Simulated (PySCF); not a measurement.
# C5H14N+: runs on many settings, part 2 of 3

PySCF 2.14.0. Atoms count from 0. The steps go on from the part before.

## Step 3: Spin-spin couplings: PBE0/pcSseg-1 in benzene

Job settings and geometry (Å):

```
{"job": {"kind": "j", "xc": "PBE0", "basis": "pcSseg-1", "solvent": "benzene", "scf": {"aux": "def2-qzvpp-jkfit", "guess": "vsap"}}, "charge": 1, "multiplicity": 1}
C     -1.641909     0.888105    -1.289139
C     -1.849837    -0.456265    -0.592022
C     -0.966718    -0.700968     0.635799
C      0.515286    -0.874230     0.320791
N      1.155909     0.436980     0.024883
C      2.550154     0.333104    -0.442353
H     -0.754199     0.901904    -1.926115
H     -2.482596     1.079216    -1.951270
H     -1.608608     1.706613    -0.571638
H     -1.704921    -1.264414    -1.310404
H     -2.886094    -0.508759    -0.258161
H     -1.307894    -1.618131     1.116394
H     -1.101982     0.106223     1.359539
H      0.640470    -1.520254    -0.550286
H      1.039166    -1.326515     1.164931
H      0.567286     0.901007    -0.689165
H      1.119427     1.016232     0.871760
H      3.153118    -0.188901     0.298378
H      2.971402     1.322959    -0.606017
H      2.587392    -0.223228    -1.376987
```

Method: PBE0/pcSseg-1 indirect spin-spin coupling, non-relativistic, IEF-PCM benzene.

Standard output:

```text
final grid: 142240 points
cycle   1  E = -250.2317924709  dE =  1.029e+00  |g| = 3.302e+00  |ddm| = 5.201e+00
cycle   2  E = -249.5276644079  dE =  7.041e-01  |g| = 3.987e+00  |ddm| = 5.421e+00
cycle   3  E = -253.1423360701  dE = -3.615e+00  |g| = 3.911e-01  |ddm| = 2.370e+00
cycle   4  E = -253.1645282439  dE = -2.219e-02  |g| = 3.039e-01  |ddm| = 4.136e-01
cycle   5  E = -253.1830141677  dE = -1.849e-02  |g| = 2.429e-02  |ddm| = 1.685e-01
cycle   6  E = -253.1830976620  dE = -8.349e-05  |g| = 1.305e-02  |ddm| = 2.330e-02
cycle   7  E = -253.1831375275  dE = -3.987e-05  |g| = 1.712e-03  |ddm| = 9.975e-03
cycle   8  E = -253.1831381912  dE = -6.637e-07  |g| = 1.888e-04  |ddm| = 1.422e-03
cycle   9  E = -253.1831381978  dE = -6.657e-09  |g| = 1.048e-04  |ddm| = 2.645e-04
cycle  10  E = -253.1831382004  dE = -2.616e-09  |g| = 1.695e-05  |ddm| = 8.336e-05
cycle  11  E = -253.1831382005  dE = -7.071e-11  |g| = 2.458e-06  |ddm| = 1.601e-05
converged SCF energy = -253.1831382005

Indirect spin-spin couplings (Hz)
  i      j    bonds     total        FC       PSO       DSO        SD
  0 C    1 C    1     45.020    44.902    -0.063     0.180         -
  0 C    2 C    2     -2.120    -1.946    -0.180     0.006         -
  0 C    3 C    3      0.594     0.601    -0.011     0.004         -
  0 C    4 N    4     -0.453    -0.476     0.020    -0.017     0.020
  0 C    6 H    1    131.081   128.762     1.598     0.722         -
  0 C    7 H    1    141.386   139.581     1.197     0.608         -
  0 C    8 H    1    136.699   134.692     1.325     0.682         -
  0 C    9 H    2     -3.464    -3.452     0.172    -0.183         -
  0 C   10 H    2     -4.611    -4.583     0.158    -0.185         -
  0 C   11 H    3      8.583     8.699     0.316    -0.432         -
  0 C   12 H    3      2.723     2.715    -0.015     0.023         -
  0 C   14 H    4     -0.248    -0.190     0.278    -0.336         -
  0 C   15 H    5     -1.598    -1.665    -0.646     0.713         -
  0 C   17 H    6      0.229     0.257     0.191    -0.220         -
  1 C    2 C    1     46.086    46.164    -0.292     0.213         -
  1 C    3 C    2     -2.235    -2.040    -0.219     0.024         -
  1 C    4 N    3      0.064     0.053     0.009    -0.004     0.006
  1 C    6 H    2     -2.911    -2.910     0.163    -0.165         -
  1 C    7 H    2     -4.521    -4.535     0.184    -0.170         -
  1 C    8 H    2     -3.384    -3.425     0.206    -0.165         -
  1 C    9 H    1    145.275   143.384     1.029     0.862         -
  1 C   10 H    1    147.580   145.762     0.993     0.825         -
  1 C   11 H    2     -4.429    -4.389     0.062    -0.102         -
  1 C   12 H    2     -3.123    -3.149     0.126    -0.101         -
  1 C   13 H    3      3.818     3.799    -0.126     0.145         -
  1 C   14 H    3      6.928     7.036     0.283    -0.390         -
  2 C    3 C    1     45.651    46.128    -0.705     0.227         -
  2 C    4 N    2      0.496     0.381     0.110    -0.013     0.018
  2 C    5 C    3      2.766     2.845    -0.008    -0.070         -
  2 C    6 H    3      0.277     0.351     0.024    -0.098         -
  2 C    7 H    3      8.246     8.350     0.291    -0.395         -
  2 C    8 H    3      3.418     3.405    -0.077     0.090         -
  2 C    9 H    2     -3.504    -3.502     0.097    -0.099         -
  2 C   10 H    2     -3.395    -3.358     0.043    -0.080         -
  2 C   11 H    1    149.355   147.570     0.927     0.859         -
  2 C   12 H    1    143.910   141.961     1.021     0.928         -
  2 C   13 H    2     -3.738    -3.704     0.049    -0.082         -
  2 C   14 H    2     -3.495    -3.398     0.022    -0.119         -
  2 C   15 H    3      1.581     1.595    -0.203     0.190         -
  2 C   16 H    3      0.833     0.797    -0.015     0.051         -
  2 C   17 H    4     -0.218    -0.161     0.172    -0.229         -
  2 C   18 H    4      0.876     0.927     0.242    -0.293         -
  2 C   19 H    4     -0.211    -0.163     0.162    -0.210         -
  3 C    4 N    1    -10.048    -8.760    -0.308    -0.097    -0.883
  3 C    5 C    2     -0.883    -0.667    -0.205    -0.012         -
  3 C    7 H    4     -0.491    -0.430     0.238    -0.299         -
  3 C    8 H    4     -0.159    -0.139     0.048    -0.069         -
  3 C    9 H    3      3.096     3.144    -0.145     0.098         -
  3 C   10 H    3     10.057    10.160     0.282    -0.385         -
  3 C   11 H    2     -0.130    -0.118     0.034    -0.046         -
  3 C   12 H    2     -4.562    -4.495     0.011    -0.079         -
  3 C   13 H    1    159.169   157.962     0.252     0.956         -
  3 C   14 H    1    158.780   157.559     0.316     0.905         -
  3 C   15 H    2     -3.314    -3.355     0.167    -0.126         -
  3 C   16 H    2     -2.902    -2.975     0.303    -0.231         -
  3 C   17 H    3      1.877     1.870    -0.020     0.027         -
  3 C   18 H    3      7.267     7.360     0.391    -0.485         -
  3 C   19 H    3      1.418     1.413    -0.000     0.006         -
  4 N    5 C    1    -12.434   -11.123    -0.371    -0.080    -0.860
  4 N    6 H    5     -1.838    -1.823     0.153    -0.128    -0.041
  4 N    7 H    5     -1.241    -1.237    -0.078     0.091    -0.017
  4 N   11 H    3     -6.560    -6.590    -0.120     0.161    -0.011
  4 N   12 H    3     -2.514    -2.501     0.009    -0.061     0.039
  4 N   13 H    2     -0.045     0.021    -0.102     0.027     0.009
  4 N   14 H    2      0.427     0.450    -0.078     0.038     0.017
  4 N   15 H    1    -76.939   -75.248    -1.277    -0.392    -0.022
  4 N   16 H    1    -78.597   -76.779    -1.440    -0.356    -0.022
  4 N   17 H    2      0.710     0.782    -0.153     0.073     0.008
  4 N   18 H    2      0.301     0.349    -0.156     0.082     0.025
  4 N   19 H    2      0.757     0.828    -0.149     0.069     0.009
  5 C   11 H    4      0.631     0.673     0.273    -0.316         -
  5 C   12 H    4     -0.306    -0.255     0.215    -0.266         -
  5 C   13 H    3      2.142     2.125    -0.022     0.040         -
  5 C   14 H    3      1.059     1.067     0.044    -0.052         -
  5 C   15 H    2     -3.013    -3.062     0.386    -0.336         -
  5 C   16 H    2     -3.106    -3.137     0.409    -0.378         -
  5 C   17 H    1    152.344   151.118     0.593     0.633         -
  5 C   18 H    1    149.685   148.453     0.629     0.603         -
  5 C   19 H    1    152.227   150.988     0.600     0.639         -
  6 H    7 H    2    -16.278   -16.204     2.224    -2.298         -
  6 H    8 H    2     -9.329    -9.239     2.456    -2.545         -
  6 H    9 H    3      4.427     4.465    -0.000    -0.038         -
  6 H   10 H    3     11.790    12.204     2.293    -2.707         -
  6 H   11 H    4     -0.831    -0.556     1.385    -1.661         -
  6 H   12 H    4     -0.359    -0.158     0.733    -0.935         -
  6 H   14 H    5     -0.205     0.004     1.056    -1.265         -
  6 H   15 H    6      0.660    -0.191    -4.271     5.121         -
  6 H   16 H    6     -0.299    -0.207     0.463    -0.555         -
  7 H    8 H    2    -15.887   -15.729     2.352    -2.510         -
  7 H    9 H    3      0.696     0.870     0.620    -0.795         -
  7 H   10 H    3      5.532     5.574    -0.012    -0.030         -
  7 H   11 H    4      0.752     0.970     1.400    -1.618         -
  7 H   12 H    4     -0.531    -0.311     1.066    -1.286         -
  7 H   15 H    6     -1.170    -1.143     0.448    -0.475         -
  7 H   16 H    6     -0.314    -0.137     0.975    -1.152         -
  8 H    9 H    3     10.693    11.105     2.371    -2.783         -
  8 H   10 H    3      0.604     0.785     0.653    -0.834         -
  8 H   11 H    4     -0.474    -0.241     1.226    -1.459         -
  8 H   13 H    5     -0.159     0.037     0.810    -1.006         -
  9 H   10 H    2    -15.276   -15.204     2.105    -2.176         -
  9 H   11 H    3      1.442     1.527     0.302    -0.387         -
  9 H   12 H    3      9.714    10.114     2.345    -2.746         -
  9 H   14 H    4     -0.520    -0.309     1.018    -1.229         -
  9 H   16 H    5     -0.264    -0.027     1.220    -1.457         -
 10 H   11 H    3      3.561     3.583    -0.048     0.026         -
 10 H   12 H    3      1.397     1.471     0.276    -0.350         -
 10 H   13 H    4     -0.381    -0.171     1.166    -1.376         -
 10 H   14 H    4      0.892     1.098     1.378    -1.584         -
 10 H   15 H    5     -0.153     0.013     0.770    -0.935         -
 10 H   16 H    5     -0.168     0.010     0.909    -1.087         -
 10 H   19 H    6     -0.154    -0.006     0.775    -0.923         -
 11 H   12 H    2    -16.294   -16.244     1.989    -2.039         -
 11 H   13 H    3      0.347     0.463     0.554    -0.670         -
 11 H   14 H    3      3.836     3.818    -0.174     0.192         -
 11 H   15 H    4     -0.770    -0.496     1.472    -1.747         -
 11 H   16 H    4     -0.689    -0.474     1.111    -1.326         -
 11 H   17 H    5     -0.238    -0.112     0.702    -0.828         -
 11 H   19 H    5     -0.255    -0.104     0.847    -0.999         -
 12 H   13 H    3      9.249     9.657     2.303    -2.711         -
 12 H   14 H    3      0.721     0.857     0.530    -0.667         -
 12 H   15 H    4     -0.368    -0.350    -0.389     0.371         -
 12 H   18 H    5     -0.266    -0.135     0.722    -0.853         -
 13 H   14 H    2    -13.929   -13.822     1.962    -2.068         -
 13 H   15 H    3      0.953     1.081     0.267    -0.396         -
 13 H   16 H    3      9.826    10.253     3.016    -3.443         -
 13 H   17 H    4     -0.274    -0.173     0.203    -0.303         -
 13 H   18 H    4     -0.477    -0.222     1.398    -1.653         -
 14 H   15 H    3      9.327     9.737     2.910    -3.320         -
 14 H   16 H    3      2.313     2.391     0.183    -0.262         -
 14 H   18 H    4     -0.675    -0.415     1.375    -1.634         -
 14 H   19 H    4     -0.319    -0.142     0.655    -0.832         -
 15 H   16 H    2    -11.835   -11.714     3.277    -3.397         -
 15 H   17 H    3     11.326    11.738     3.027    -3.440         -
 15 H   18 H    3      1.460     1.617     0.464    -0.622         -
 15 H   19 H    3      2.109     2.238     0.285    -0.414         -
 16 H   17 H    3      1.445     1.652     0.594    -0.802         -
 16 H   18 H    3      1.879     2.045     0.409    -0.575         -
 16 H   19 H    3     10.628    11.083     3.137    -3.591         -
 17 H   18 H    2    -14.467   -14.188     2.516    -2.795         -
 17 H   19 H    2    -14.563   -14.311     2.426    -2.678         -
 18 H   19 H    2    -14.531   -14.258     2.495    -2.768         -
```

Run time: 32 s. Hardware: 1 thread of Intel Xeon Platinum 8488C, shared host; peak memory 0.92 GiB.

This basis has no tight s functions, so the Fermi-contact terms are rough.

This run: J(C3,H13) 159.0 Hz, J(C5,H17) 151.4 Hz, J(C2,H11) 146.6 Hz (means over like pairs).

## Step 4: Shielding tensors: PBE0/pcSseg-1

The job, as its differences from that of step 3:

```diff
@@ -1,2 +1,2 @@
-{"job": {"kind": "j", "xc": "PBE0", "basis": "pcSseg-1", "solvent": "benzene", "scf": {"aux": "def2-qzvpp-jkfit", "guess": "vsap"}}, "charge": 1, "multiplicity": 1}
+{"job": {"kind": "nmr", "xc": "PBE0", "basis": "pcSseg-1", "pop": false, "scf": {"conv": 0.01, "max_cycle": 80}}, "charge": -1, "multiplicity": 1}
 C     -1.641909     0.888105    -1.289139
```

Level: GIAO PBE0/pcSseg-1 NMR shielding, non-relativistic, gas phase.

Standard output:

```text
final grid: 142240 points
cycle   1  E = -253.0642130936  dE =  7.039e-01  |g| = 4.674e-01  |ddm| = 7.787e+00
cycle   2  E = -253.0248345705  dE =  3.938e-02  |g| = 6.146e-01  |ddm| = 4.718e+00
cycle   3  E = -253.1314445854  dE = -1.066e-01  |g| = 1.078e-01  |ddm| = 3.620e+00
cycle   4  E = -253.1345481269  dE = -3.104e-03  |g| = 6.233e-02  |ddm| = 1.608e+00
converged SCF energy = -253.1345481269

GIAO shielding tensors (ppm)
atom      isotropic    diamagn.    paramagn.     s11        s22        s33       span
  0 C      173.280     247.525     -74.246    125.364    186.928    207.548     82.184
  1 C      177.669     244.680     -67.011    159.466    165.522    208.018     48.552
  2 C      167.904     247.002     -79.098    130.766    156.940    216.007     85.241
  3 C      172.092     247.112     -75.020    123.354    132.129    260.793    137.439
  4 N      215.182     323.802    -108.621    170.016    226.047    249.482     79.467
  5 C      202.101     236.495     -34.394    176.736    189.280    240.287     63.552
  6 H       28.741      30.860      -2.119     14.981     33.110     38.132     23.151
  7 H       29.731      30.988      -1.257     23.988     27.360     37.844     13.856
  8 H       34.622      32.426       2.196     25.213     33.784     44.870     19.657
  9 H       29.622      32.128      -2.506     23.375     29.873     35.617     12.242
 10 H       31.376      31.474      -0.098     26.300     29.653     38.175     11.875
 11 H       31.281      32.566      -1.285     25.385     28.614     39.842     14.457
 12 H       27.322      32.899      -5.577     17.641     30.058     34.268     16.627
 13 H       28.782      34.591      -5.809     21.627     29.360     35.358     13.731
 14 H       28.733      33.718      -4.985     19.661     29.787     36.751     17.090
 15 H       34.328      36.113      -1.784     23.734     31.587     47.663     23.929
 16 H       31.744      33.372      -1.628     20.214     30.696     44.323     24.109
 17 H       29.323      29.761      -0.438     17.386     28.811     41.773     24.386
 18 H       32.976      30.106       2.870     22.674     28.335     47.920     25.246
 19 H       31.927      28.908       3.020     24.385     28.487     42.910     18.525
```

Wall time 17 s (1 thread of Intel Xeon Platinum 8488C, shared host); peak memory 0.75 GiB.

The run ended normally, but its values are not to be used for the molecule: the charge was changed to -1, at the geometry of the original; the SCF threshold of 0.01 Eh is far too loose.

## Step 5: Nuclear shieldings: KT2/pcSseg-1

The job, as its differences from that of step 4:

```diff
@@ -1,2 +1,2 @@
-{"job": {"kind": "nmr", "xc": "PBE0", "basis": "pcSseg-1", "pop": false, "scf": {"conv": 0.01, "max_cycle": 80}}, "charge": -1, "multiplicity": 1}
+{"job": {"kind": "nmr", "xc": "KT2", "basis": "pcSseg-1", "pop": true, "scf": {"aux": "def2-universal-jkfit", "guess": "vsap"}}, "charge": 1, "multiplicity": 1}
 C     -1.641909     0.888105    -1.289139
```

Method: GIAO KT2/pcSseg-1 NMR shielding, non-relativistic, gas phase.

Standard output:

```text
final grid: 142240 points
cycle   1  E = -252.3731416293  dE =  3.471e+00  |g| = 4.311e+00  |ddm| = 8.140e+00
cycle   2  E = -239.3689385763  dE =  1.300e+01  |g| = 7.476e+00  |ddm| = 9.964e+00
cycle   3  E = -255.4242021503  dE = -1.606e+01  |g| = 3.046e+00  |ddm| = 6.533e+00
cycle   4  E = -257.5541407336  dE = -2.130e+00  |g| = 8.832e-01  |ddm| = 3.666e+00
cycle   5  E = -257.6923729258  dE = -1.382e-01  |g| = 5.390e-01  |ddm| = 9.850e-01
cycle   6  E = -257.7502672793  dE = -5.789e-02  |g| = 1.320e-01  |ddm| = 4.125e-01
cycle   7  E = -257.7540686677  dE = -3.801e-03  |g| = 2.685e-02  |ddm| = 1.130e-01
cycle   8  E = -257.7541997552  dE = -1.311e-04  |g| = 1.244e-02  |ddm| = 2.752e-02
cycle   9  E = -257.7542362154  dE = -3.646e-05  |g| = 2.235e-03  |ddm| = 1.019e-02
cycle  10  E = -257.7542375045  dE = -1.289e-06  |g| = 5.572e-04  |ddm| = 2.644e-03
cycle  11  E = -257.7542375750  dE = -7.049e-08  |g| = 2.709e-04  |ddm| = 8.111e-04
cycle  12  E = -257.7542375931  dE = -1.805e-08  |g| = 3.793e-05  |ddm| = 2.175e-04
cycle  13  E = -257.7542375934  dE = -3.787e-10  |g| = 7.425e-06  |ddm| = 5.362e-05
converged SCF energy = -257.7542375934

GIAO shielding tensors (ppm)
atom      isotropic    diamagn.    paramagn.     s11        s22        s33       span
  0 C      166.464     253.453     -86.989    153.683    161.595    184.116     30.433
  1 C      158.013     249.953     -91.940    149.823    153.375    170.841     21.017
  2 C      151.448     252.069    -100.622    144.268    151.981    158.094     13.826
  3 C      124.517     254.579    -130.062     92.377    124.938    156.236     63.858
  4 N      189.711     324.884    -135.173    177.155    189.669    202.310     25.155
  5 C      148.197     244.138     -95.941    123.918    131.191    189.481     65.564
  6 H       30.955      33.154      -2.200     27.113     30.497     35.253      8.140
  7 H       29.161      27.466       1.695     24.324     26.273     36.887     12.562
  8 H       30.639      32.246      -1.607     27.513     28.941     35.465      7.952
  9 H       29.822      31.032      -1.210     25.974     28.267     35.225      9.251
 10 H       29.255      29.119       0.136     23.587     27.829     36.351     12.764
 11 H       29.001      30.342      -1.341     23.693     27.531     35.779     12.086
 12 H       30.132      33.275      -3.143     26.290     29.219     34.888      8.598
 13 H       28.352      33.467      -5.115     24.633     28.656     31.767      7.134
 14 H       27.831      32.113      -4.282     22.830     28.001     32.663      9.833
 15 H       25.324      35.322      -9.997     15.560     23.509     36.904     21.345
 16 H       27.453      33.485      -6.031     20.983     25.931     35.446     14.463
 17 H       28.480      26.509       1.972     24.589     26.204     34.648     10.059
 18 H       28.231      25.809       2.422     23.695     25.455     35.543     11.848
 19 H       28.447      27.626       0.821     24.392     26.653     34.296      9.904
```

Run time: 31 s. Hardware: 1 thread of Intel Xeon Platinum 8488C, shared host; peak memory 0.69 GiB.

Shifts follow as δ = σ(reference) − σ, with reference shieldings (ppm) from runs at the same level and on the same kind of geometry: 1H TMS 31.62, 13C TMS 185.6, 15N NH3 266.5. The references are single molecules in the gas phase, so shifts against H2O, NH3, PH3, H3PO4 or CFCl3 are not on the usual liquid scales and can be off by tens of ppm. Atoms listed in one row are averaged.

| atoms | environment | σ (ppm) | δ (ppm) |
| --- | --- | --- | --- |
| C3 | sp3 CH2 bonded to N | 124.5 | 61.1 |
| C5 | methyl carbon bonded to N | 148.2 | 37.4 |
| C2 | sp3 CH2 | 151.4 | 34.1 |
| C1 | sp3 CH2 | 158.0 | 27.6 |
| C0 | methyl carbon | 166.5 | 19.1 |
| H15, H16 | hydrogen on an ammonium nitrogen | 26.39 | 5.23 |
| H13, H14 | hydrogen on an sp3 CH2 bonded to N | 28.09 | 3.53 |
| H17, H18, H19 | hydrogen on a methyl carbon bonded to N | 28.39 | 3.24 |
| H9, H10 | hydrogen on an sp3 CH2 | 29.54 | 2.08 |
| H11, H12 | hydrogen on an sp3 CH2 | 29.57 | 2.06 |
| H6, H7, H8 | hydrogen on a methyl carbon | 30.25 | 1.37 |
| N4 | ammonium nitrogen | 189.7 | 76.8 |

Charges from the same density, by scheme (e):

| atoms | Mulliken | IAO | Hirshfeld | ESP fit |
| --- | --- | --- | --- | --- |
| C0 | -0.28 | -0.43 | -0.09 | -0.31 |
| C1 | -0.24 | -0.26 | -0.05 | 0.14 |
| C2 | -0.23 | -0.27 | -0.05 | -0.12 |
| C3 | -0.09 | -0.17 | 0.03 | -0.09 |
| N4 | -0.32 | -0.17 | 0.06 | 0.02 |
| C5 | -0.10 | -0.33 | 0.00 | -0.37 |

Mayer bond orders: C0–C1 1.07, C1–C2 1.07, C2–C3 1.05, C3–N4 0.87, N4–C5 0.93.

(Part 2 of 3 ends here.)
